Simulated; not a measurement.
in.yaml

```yaml
crystal:
  periodic: [false, false, false]
  atoms:
    - {symbol: Al, position_ang: [0.000000, 0.000000, 0.259056]}
    - {symbol: Al, position_ang: [0.000000, 0.000000, -2.101360]}
    - {symbol: H, position_ang: [0.000000, 0.000000, 1.842303]}
basis:
  gaussian: {orbitals: def2-mTZVP, fitting: {mean_field: def2-universal-jkfit}}
total_charge: 1
magnetization: {spin_polarized: true, initial_magnetization: 4}
correlation: {method: mp2, electrons: all}
output: {forces: true}
```

```sh
$ dft run in.yaml --threads 1 --pin off --events-out ev --progress --plain --max-ram 2393MiB
```

Output:

```
274 factors; integrals over basis functions are off by at most 7.2e-1 eV
mean field evaluation 1: about -13168.2799 eV, gradient 6.4e0 eV
mean field evaluation 2: about -13168.9200 eV, gradient 2.9e0 eV
mean field evaluation 4: about -13169.2018 eV, gradient 1.4e0 eV
mean field evaluation 8: about -13169.6247 eV, gradient 7.2e-1 eV
mean field -13169.65637365 eV, -483.9759450180 hartree, gradient 1.3e-6 eV, S^2 6.014489; 0 other end points of the search recorded, 0 dependent functions left out
reference -13169.65637365 eV, -483.9759450180 hartree; 15, 11 occupied and 32, 36 virtual orbitals, 274 factors
second order -5.06025307 eV of doubles, -0.00000000 eV of singles
the calculation of the forces begins
Total energy: -13174.71662672 eV, -484.1619058883 hartree
Atom 0 at     0.000000     0.000000     0.259056 Å, force     0.000000    -0.000000     0.820543 eV/Å
Atom 1 at     0.000000     0.000000    -2.101360 Å, force     0.000000    -0.000000    -1.043250 eV/Å
Atom 2 at     0.000000     0.000000     1.842303 Å, force    -0.000000     0.000000     0.222706 eV/Å
Dipole moment:     0.000000    -0.000000     0.149548 e Å
```

Forces (eV/Å):
```
Al   0.000  0.000  0.821
Al   0.000  0.000 -1.043
H    0.000  0.000  0.223
```

Ran on 1 thread of Arm Neoverse V1, shared host: 0.54 s wall, 0.08 GiB peak host memory.
